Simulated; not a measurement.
**Nudged elastic band run: BFH3N**

input.yaml

```yaml
crystal:
  periodic: [false, false, false]
  atoms:
    - { symbol: B, position_ang: [0.109314, -0.021862, 0.107355] }
    - { symbol: H, position_ang: [0.150104, -0.463119, 1.230565] }
    - { symbol: F, position_ang: [1.232818, 0.453958, -0.446497] }
    - { symbol: "N", position_ang: [-1.078988, 0.003528, -0.621323] }
    - { symbol: H, position_ang: [-1.954534, -0.34229, -0.250794] }
    - { symbol: H, position_ang: [-1.136816, 0.369786, -1.565505] }
basis:
  gaussian: { orbitals: def2-SVP }
hamiltonian:
  xc: b3lyp
  dispersion: d4
neb:
  order_check: false
  images: 7
  f_tol: 0.05
  max_iterations: 60
  final_atoms:
    - { symbol: B, position_ang: [-0.5849792, -0.24170657, 0.26598519] }
    - { symbol: H, position_ang: [1.23718735, -0.00176594, 0.69017727] }
    - { symbol: F, position_ang: [2.06816508, 0.3236643, 0.34674836] }
    - { symbol: "N", position_ang: [-1.54584537, -0.07268732, -0.69028251] }
    - { symbol: H, position_ang: [-2.51856845, -0.34572156, -0.5596704] }
    - { symbol: H, position_ang: [-1.3340614, 0.33821808, -1.59915691] }
  initial_path:
    images:
      - { positions_ang: [[0.109314, -0.021862, 0.107355], [0.150104, -0.463119, 1.230565], [1.232818, 0.453958, -0.446497], [-1.078988, 0.003528, -0.621323], [-1.954534, -0.34229, -0.250794], [-1.136816, 0.369786, -1.565505]] }
      - { positions_ang: [[0.08209154, -0.0168741, 0.08033035], [0.30247775, -0.3249784, 1.21293823], [1.30216492, 0.31472876, -0.29900349], [-1.14502915, 0.00360405, -0.65936892], [-1.98424112, -0.44116776, -0.331203], [-1.23556594, 0.46468845, -1.54989217]] }
      - { positions_ang: [[0.05486909, -0.01188621, 0.0533057], [0.45485149, -0.1868378, 1.19531146], [1.37151184, 0.17549953, -0.15150998], [-1.2110703, 0.0036801, -0.69741483], [-2.01394823, -0.54004552, -0.411612], [-1.33431589, 0.5595909, -1.53427934]] }
      - { positions_ang: [[0.02764663, -0.00689831, 0.02628104], [0.60722524, -0.0486972, 1.1776847], [1.44085876, 0.03627029, -0.00401648], [-1.27711146, 0.00375615, -0.73546075], [-2.04365535, -0.63892328, -0.492021], [-1.43306583, 0.65449335, -1.51866652]] }
      - { positions_ang: [[0.00042417, -0.00191042, -0.00074361], [0.75959899, 0.0894434, 1.16005793], [1.51020569, -0.10295894, 0.14347703], [-1.34315261, 0.0038322, -0.77350667], [-2.07336247, -0.73780104, -0.57242999], [-1.53181578, 0.7493958, -1.50305369]] }
      - { positions_ang: [[-0.14592667, -0.06185945, 0.06593859], [0.87899608, 0.06664107, 1.04258776], [1.64969553, 0.00369687, 0.19429486], [-1.3938258, -0.01529768, -0.75270063], [-2.18466396, -0.63978117, -0.5692401], [-1.48237718, 0.64660137, -1.52707949]] }
      - { positions_ang: [[-0.29227751, -0.12180849, 0.13262079], [0.99839317, 0.04383873, 0.9251176], [1.78918538, 0.11035268, 0.2451127], [-1.44449899, -0.03442756, -0.73189459], [-2.29596546, -0.5417613, -0.5660502], [-1.43293859, 0.54380694, -1.5511053]] }
      - { positions_ang: [[-0.43862836, -0.18175753, 0.19930299], [1.11779026, 0.0210364, 0.80764744], [1.92867523, 0.21700849, 0.29593053], [-1.49517218, -0.05355744, -0.71108855], [-2.40726696, -0.44374143, -0.5628603], [-1.38349999, 0.44101251, -1.57513111]] }
      - { positions_ang: [[-0.5849792, -0.24170657, 0.26598519], [1.23718735, -0.00176594, 0.69017727], [2.06816508, 0.3236643, 0.34674836], [-1.54584537, -0.07268732, -0.69028251], [-2.51856845, -0.34572156, -0.5596704], [-1.3340614, 0.33821808, -1.59915691]] }
```

Command:

```bash
$ dft run input.yaml --threads 1 --pin off --max-ram 2048MiB --backend cpu --events-out ev --progress --plain --runs-dir out
```

Output, in part (warnings, iteration lines, the closing report on the highest movable image, with atoms numbered from 0):

```
NEB end point (image 0): max|allowed force component| = 1.325e-2 eV/Å (the criterion of neb.relax_end_points is 1.000e-2)
NEB end point (image 8): max|allowed force component| = 1.232e-2 eV/Å (the criterion of neb.relax_end_points is 1.000e-2)
NEB iter   1: max|band force component| = 6.138e0 eV/Å  barrier→ = 6.1866 eV  barrier← = 1.6268 eV  Δτ_max = 0.2000 Å  (209 SCF iters)
NEB iter   2: max|band force component| = 3.659e0 eV/Å  barrier→ = 5.0370 eV  barrier← = 0.4772 eV  Δτ_max = 0.1970 Å  (202 SCF iters)
NEB iter   3: max|band force component| = 2.018e0 eV/Å  barrier→ = 4.7787 eV  barrier← = 0.2189 eV  Δτ_max = 0.2000 Å  (202 SCF iters)
NEB iter   4: max|band force component| = 2.398e0 eV/Å  barrier→ = 4.6580 eV  barrier← = 0.0982 eV  Δτ_max = 0.1961 Å  (190 SCF iters)
NEB iter   5: max|band force component| = 2.466e0 eV/Å  barrier→ = 4.6116 eV  barrier← = 0.0518 eV  Δτ_max = 0.1885 Å  (187 SCF iters)
NEB iter   6: max|band force component| = 1.857e0 eV/Å  barrier→ = 4.9625 eV  barrier← = 0.4027 eV  Δτ_max = 0.2000 Å  (178 SCF iters)
NEB iter   7: max|band force component| = 2.109e0 eV/Å  barrier→ = 4.9880 eV  barrier← = 0.4282 eV  Δτ_max = 0.0984 Å  (181 SCF iters)
NEB iter   8: max|band force component| = 1.358e0 eV/Å  barrier→ = 4.8156 eV  barrier← = 0.2558 eV  Δτ_max = 0.1025 Å  (182 SCF iters)
NEB iter   9: max|band force component| = 1.069e0 eV/Å  barrier→ = 4.7966 eV  barrier← = 0.2368 eV  Δτ_max = 0.0998 Å  (183 SCF iters)
NEB iter  10: max|band force component| = 6.659e-1 eV/Å  barrier→ = 4.7432 eV  barrier← = 0.1834 eV  Δτ_max = 0.1037 Å  (180 SCF iters)
NEB iter  11: max|band force component| = 6.087e-1 eV/Å  barrier→ = 4.6396 eV  barrier← = 0.0799 eV  Δτ_max = 0.0493 Å  (175 SCF iters)
NEB iter  12: max|band force component| = 3.121e-1 eV/Å  barrier→ = 4.6288 eV  barrier← = 0.0690 eV  CI = image 5  Δτ_max = 0.1019 Å  (175 SCF iters)
NEB iter  13: max|band force component| = 3.801e-1 eV/Å  barrier→ = 4.6635 eV  barrier← = 0.1037 eV  CI = image 5  Δτ_max = 0.0504 Å  (177 SCF iters)
NEB iter  14: max|band force component| = 3.925e-1 eV/Å  barrier→ = 4.6993 eV  barrier← = 0.1395 eV  CI = image 5  Δτ_max = 0.0500 Å  (172 SCF iters)
NEB iter  15: max|band force component| = 1.850e-1 eV/Å  barrier→ = 4.7115 eV  barrier← = 0.1517 eV  CI = image 5  Δτ_max = 0.0502 Å  (182 SCF iters)
NEB iter  16: max|band force component| = 1.697e-1 eV/Å  barrier→ = 4.7072 eV  barrier← = 0.1474 eV  CI = image 5  Δτ_max = 0.0270 Å  (170 SCF iters)
NEB iter  17: max|band force component| = 6.418e-2 eV/Å  barrier→ = 4.7063 eV  barrier← = 0.1465 eV  CI = image 5  Δτ_max = 0.0051 Å  (171 SCF iters)
NEB iter  18: max|band force component| = 3.163e-2 eV/Å  barrier→ = 4.7061 eV  barrier← = 0.1463 eV  CI = image 5  Δτ_max = 0.0000 Å  (313 SCF iters)
Total energy: -4926.58182602 eV, -181.0485427491 hartree
Atom 0 at    -0.448216    -0.300920     0.450328 Å, force     0.002148    -0.002954     0.004953 eV/Å
Atom 1 at     0.922766    -0.076032     0.789850 Å, force     0.001692    -0.000908    -0.000480 eV/Å
Atom 2 at     1.330027     0.414195    -0.107652 Å, force     0.002917     0.001319     0.005819 eV/Å
Atom 3 at    -1.278049    -0.074087    -0.610534 Å, force     0.002882     0.008111    -0.016975 eV/Å
Atom 4 at    -2.256924    -0.342285    -0.608028 Å, force    -0.003732    -0.001609     0.007111 eV/Å
Atom 5 at    -0.947706     0.379130    -1.460163 Å, force    -0.005907    -0.003959    -0.000427 eV/Å
Dipole moment:    -0.650981     0.001731    -0.416428 e Å
```

The run converged. Neighbouring images differ by up to 1.8 eV, so the band resolves the path poorly. A vibrational analysis at the climbing image gives one clearly imaginary mode, 848i cm⁻¹: a first-order saddle point. The orbitals stay closed-shell, which can raise the energy where a bond breaks towards radicals; this wasn't checked here.

Final band (atoms are numbered from 1 in the order of the input):

| image | path coordinate (Å) | energy (kcal/mol) | B1–H2 (Å) | B1–F3 (Å) | H2–F3 (Å) |
| --- | --- | --- | --- | --- | --- |
| 0 | 0.00 | 0.0 | 1.21 | 1.34 | 2.20 |
| 1 | 0.32 | 2.9 | 1.20 | 1.34 | 2.12 |
| 2 | 0.64 | 16.5 | 1.19 | 1.36 | 1.90 |
| 3 | 0.96 | 52.6 | 1.18 | 1.50 | 1.61 |
| 4 | 1.28 | 94.2 | 1.25 | 1.76 | 1.36 |
| 5 | 1.59 | 108.5 | 1.43 | 2.00 | 1.10 |
| 6 | 2.02 | 105.6 | 1.77 | 2.40 | 0.97 |
| 7 | 2.44 | 105.2 | 1.85 | 2.59 | 0.96 |
| 8 | 2.87 | 105.2 | 1.89 | 2.71 | 0.96 |

Time of the run: 2.7 min on 1 thread of Arm Neoverse V1, on a shared host, peak memory 0.1 GiB.
